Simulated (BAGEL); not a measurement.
# C3H6S (allyl mercaptan): PBE0/6-31G(d) (density fitting with qzvpp-jkfit, spherical functions)

What is the energy change on altering one bond length of C3H6S (allyl mercaptan) at PBE0/6-31G* (density fitting with qzvpp-jkfit, spherical functions)? 

Program for the calculation: BAGEL 1.2.2.

### 1 The structure to begin with

C3H6S: 10 atoms, total charge 0, spin state singlet. SMILES: `C=CCS`. The shape is that of a PBE0-D4/def2-TZVP optimisation. This is one conformer, not always the lowest.

Bond lengths: C1–C2 1.325 Å, C2–C3 1.487 Å, C3–S4 1.822 Å, C1–H5 1.086 Å, C1–H6 1.083 Å, C2–H7 1.088 Å, C3–H8 1.092 Å, C3–H9 1.092 Å, S4–H10 1.343 Å. Some angles: C1–C2–C3 124.4°, C2–C3–S4 113.4°, C1–C2–H7 119.6°, C3–C2–H7 116.0°, C2–C1–H5 121.4°, C2–C1–H6 121.6°, C2–C3–H8 110.8°, C2–C3–H9 111.6°, S4–C3–H8 104.9°, S4–C3–H9 108.3°.

### 2 The energy at PBE0/6-31G(d) (density fitting with qzvpp-jkfit, spherical functions)

The input, dft.json:

```json
{ "bagel": [

{
  "title": "molecule",
  "basis": "6-31gs.json",
  "df_basis": "qzvpp-jkfit",
  "angstrom": true,
  "geometry": [
    { "atom": "C", "xyz": [      -1.333300,       0.855100,      -0.524000 ] },
    { "atom": "C", "xyz": [      -0.218400,       0.566700,       0.131400 ] },
    { "atom": "C", "xyz": [       0.738500,      -0.499800,      -0.267300 ] },
    { "atom": "S", "xyz": [       0.871100,      -1.845200,       0.954400 ] },
    { "atom": "H", "xyz": [      -1.622000,       0.309600,      -1.417100 ] },
    { "atom": "H", "xyz": [      -1.999200,       1.642200,      -0.191100 ] },
    { "atom": "H", "xyz": [       0.039000,       1.128000,       1.027200 ] },
    { "atom": "H", "xyz": [       0.412000,      -0.988500,      -1.187500 ] },
    { "atom": "H", "xyz": [       1.738500,      -0.097800,      -0.444300 ] },
    { "atom": "H", "xyz": [       1.456800,      -1.121300,       1.921500 ] }
  ]
},

{
  "title": "ks",
  "xc_func": "pbe0"
},

{
  "title": "print",
  "file": "orbitals.molden",
  "orbitals": true
}

]}
```

The basis set 6-31G* is read from a file made from the Basis Set Exchange's data (not shown).

On the command line:

```
$ BAGEL_NUM_THREADS=1 BAGEL dft.json > dft.out
```

Standard output:

```text
* using 1 threads per process

  ===============================================================
  ===============================================================

  *** Geometry ***

  { "atom" : "C", "xyz" : [     -2.519572,      1.615905,     -0.990216 ] },
  { "atom" : "C", "xyz" : [     -0.412716,      1.070908,      0.248310 ] },
  { "atom" : "C", "xyz" : [      1.395563,     -0.944485,     -0.505124 ] },
  { "atom" : "S", "xyz" : [      1.646140,     -3.486923,      1.803555 ] },
  { "atom" : "H", "xyz" : [     -3.065136,      0.585059,     -2.677931 ] },
  { "atom" : "H", "xyz" : [     -3.777940,      3.103308,     -0.361127 ] },
  { "atom" : "H", "xyz" : [      0.073699,      2.131611,      1.941127 ] },
  { "atom" : "H", "xyz" : [      0.778567,     -1.867994,     -2.244050 ] },
  { "atom" : "H", "xyz" : [      3.285289,     -0.184815,     -0.839605 ] },
  { "atom" : "H", "xyz" : [      2.752953,     -2.118950,      3.631109 ] },

  Number of auxiliary basis functions:      461

  Since a DF basis is specified, we compute 2- and 3-index integrals:
    o Being stored without compression. Storage requirement is 0.019 GB

  Number of basis functions:       72
  Number of electrons      :       40

    * METHOD: MOLECULE                             0.39

  *** Kohn-Sham DFT ***

    * Removing 18502 points whose weight is below 1.00e-10
    * Grid points: 130558

  === Nuclear Repulsion ===
   148.2686147694

       - DIIS with orbital gradients will be used.

  === KS iteration (pbe0 / 6-31gs.json) ===
      0       -474.07651752          0.14228956           0.73
      1       -384.92726236          0.26198787           0.45
      2       -407.31160340          0.14871377           0.45
      3       -471.61932872          0.19031963           0.46
      4       -496.58819061          0.12154520           0.50
      5       -495.75580296          0.15920125           0.46
      6       -495.55381836          0.15801938           0.46
      7       -491.33405627          0.14863874           0.45
      8       -444.74454205          0.15362737           0.45
      9       -506.64167152          0.10244518           0.47
     10       -514.92422341          0.04191495           0.45
     11       -515.69116967          0.01437902           0.46
     12       -515.73556762          0.01016092           0.47
     13       -515.77535505          0.00196790           0.46
     14       -515.77706221          0.00041771           0.45
     15       -515.77712349          0.00007438           0.47
     16       -515.77712407          0.00006372           0.47
     17       -515.77712556          0.00000630           0.46
     18       -515.77712558          0.00000291           0.46
     19       -515.77712559          0.00000072           0.45
     20       -515.77712559          0.00000031           0.44
     21       -515.77712559          0.00000010           0.45
     22       -515.77712559          0.00000004           0.46
     23       -515.77712559          0.00000002           0.46
     24       -515.77712559          0.00000001           0.46
    * SCF iteration converged.

    * Permanent dipole moment:
           (   -0.132952,    -0.647253,     0.136196) a.u.

    * METHOD: KS                                  12.89

    * METHOD: PRINT                                0.01

  ===============================================================
```

Run time: 14 s. Hardware: 1 thread of Intel Xeon Platinum 8259CL at 2.50GHz (Skylake/Cascade Lake), shared host; peak memory 0.44 GiB.

### 3 The distorted shape at the same level

The input, calc.json:

```json
{ "bagel" : [

{
  "title" : "molecule",
  "basis" : "6-31gs.json",
  "df_basis" : "qzvpp-jkfit",
  "angstrom" : true,
  "geometry" : [
    { "atom" : "C", "xyz" : [      -1.500540,       0.898361,      -0.622313 ] },
    { "atom" : "C", "xyz" : [      -0.218400,       0.566700,       0.131400 ] },
    { "atom" : "C", "xyz" : [       0.738500,      -0.499800,      -0.267300 ] },
    { "atom" : "S", "xyz" : [       0.871100,      -1.845200,       0.954400 ] },
    { "atom" : "H", "xyz" : [      -1.789240,       0.352861,      -1.515413 ] },
    { "atom" : "H", "xyz" : [      -2.166440,       1.685461,      -0.289413 ] },
    { "atom" : "H", "xyz" : [       0.039000,       1.128000,       1.027200 ] },
    { "atom" : "H", "xyz" : [       0.412000,      -0.988500,      -1.187500 ] },
    { "atom" : "H", "xyz" : [       1.738500,      -0.097800,      -0.444300 ] },
    { "atom" : "H", "xyz" : [       1.456800,      -1.121300,       1.921500 ] }
  ]
},

{ "title" : "ks", "xc_func" : "pbe0" },

{ "title" : "print", "file" : "orbitals.molden", "orbitals" : true }

]}
```

The basis set 6-31G* is read from a file made from the Basis Set Exchange's data (not shown).

On the command line:

```
$ BAGEL_NUM_THREADS=1 BAGEL calc.json > calc.out
```

Standard output:

```text
* using 1 threads per process

  ===============================================================
  ===============================================================

  *** Geometry ***

  { "atom" : "C", "xyz" : [     -2.835610,      1.697656,     -1.176001 ] },
  { "atom" : "C", "xyz" : [     -0.412716,      1.070908,      0.248310 ] },
  { "atom" : "C", "xyz" : [      1.395563,     -0.944485,     -0.505124 ] },
  { "atom" : "S", "xyz" : [      1.646140,     -3.486923,      1.803555 ] },
  { "atom" : "H", "xyz" : [     -3.381174,      0.666811,     -2.863716 ] },
  { "atom" : "H", "xyz" : [     -4.093978,      3.185060,     -0.546911 ] },
  { "atom" : "H", "xyz" : [      0.073699,      2.131611,      1.941127 ] },
  { "atom" : "H", "xyz" : [      0.778567,     -1.867994,     -2.244050 ] },
  { "atom" : "H", "xyz" : [      3.285289,     -0.184815,     -0.839605 ] },
  { "atom" : "H", "xyz" : [      2.752953,     -2.118950,      3.631109 ] },

  Number of auxiliary basis functions:      461

  Since a DF basis is specified, we compute 2- and 3-index integrals:
    o Being stored without compression. Storage requirement is 0.019 GB

  Number of basis functions:       72
  Number of electrons      :       40

    * METHOD: MOLECULE                             0.32

  *** Kohn-Sham DFT ***

    * Removing 18076 points whose weight is below 1.00e-10
    * Grid points: 130984

  === Nuclear Repulsion ===
   144.4925401289

       - DIIS with orbital gradients will be used.

  === KS iteration (pbe0 / 6-31gs.json) ===
      0       -462.52838942          0.14293069           0.51
      1       -327.99684390          0.26690476           0.48
      2       -406.79576739          0.14852644           0.44
      3       -476.73216509          0.16602538           0.48
      4       -500.97611331          0.10246462           0.44
      5       -502.04294405          0.12524575           0.44
      6       -501.78414108          0.12297562           0.48
      7       -496.66683253          0.16773281           0.53
      8       -446.20471477          0.15686109           0.45
      9       -514.03010255          0.05868024           0.44
     10       -514.89752496          0.04392799           0.44
     11       -515.63176219          0.01648720           0.44
     12       -515.72997684          0.00604339           0.44
     13       -515.74539357          0.00139811           0.44
     14       -515.74624711          0.00022531           0.44
     15       -515.74626071          0.00014100           0.47
     16       -515.74627224          0.00001300           0.44
     17       -515.74627232          0.00000441           0.45
     18       -515.74627232          0.00000450           0.44
     19       -515.74627233          0.00000129           0.48
     20       -515.74627233          0.00000040           0.44
     21       -515.74627233          0.00000016           0.45
     22       -515.74627233          0.00000007           0.45
     23       -515.74627233          0.00000002           0.48
     24       -515.74627233          0.00000000           0.44
    * SCF iteration converged.

    * Permanent dipole moment:
           (   -0.159235,    -0.608402,     0.131888) a.u.

    * METHOD: KS                                  12.43

    * METHOD: PRINT                                0.01

  ===============================================================
```

Run time: 13 s. Hardware: 1 thread of Intel Xeon Platinum 8259CL at 2.50GHz (Skylake/Cascade Lake), shared host; peak memory 0.45 GiB.

### 4 What came out

At PBE0/6-31G* (density fitting with qzvpp-jkfit, spherical functions):

| quantity | value |
| --- | --- |
| first shape: total energy | -515.77713 Eh |
| first shape: dipole moment | 1.71 D |
| first shape: HOMO energy | -6.70 eV |
| first shape: LUMO energy | 0.27 eV |
| first shape: HOMO–LUMO gap | 6.97 eV |
| distorted shape: total energy | -515.74627 Eh |
| distorted shape: dipole moment | 1.63 D |
| distorted shape: HOMO energy | -6.54 eV |
| distorted shape: LUMO energy | -0.60 eV |
| distorted shape: HOMO–LUMO gap | 5.93 eV |
| energy change with the C1–C2 bond stretched from 1.325 to 1.524 Å | 0.840 eV |

With the C1–C2 bond stretched from 1.325 to 1.524 Å the energy rises by 0.84 eV (19.4 kcal/mol). The first shape isn't relaxed at this level, so the change isn't measured from a minimum.
